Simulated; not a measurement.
Fluorite SrCl₂: smallest direct gap on the k points sampled by level of theory

No measured value is used here.

| level (code) | value (eV) |
|---|---|
| LDA+SOC | [?] |
| PBE | [?] |
| r²SCAN | 5.99 |
| HISS | 7.45 |
| PBE0 | 7.57 |
| Hartree–Fock | 13.80 |
| G0W0@PBE | 8.08 ± 0.002 |

Fill in the missing entries.


- LDA+SOC, value (eV): 5.16
- PBE, value (eV): 5.51

At every level here the smallest gap is indirect and lower, at r²SCAN only slightly. At the others it is: LDA+SOC 4.88, PBE 5.35, HISS 7.28, PBE0 7.35, Hartree–Fock 13.50, G0W0@PBE 7.71 eV. Computed values are for a static lattice. Levels without +SOC have no spin–orbit coupling; where heavier elements are present it shifts gaps, mostly down, and can invert bands.  A ± on a computed value is a rough bar: the spread of its extrapolation, a floor set from checks against published values, or a statistical error. Values are at the measured cell. Cutoffs and k meshes differ between the levels. The program's density-functional and Hartree–Fock values are scalar-relativistic unless marked +SOC, with PAW data made under PBE.
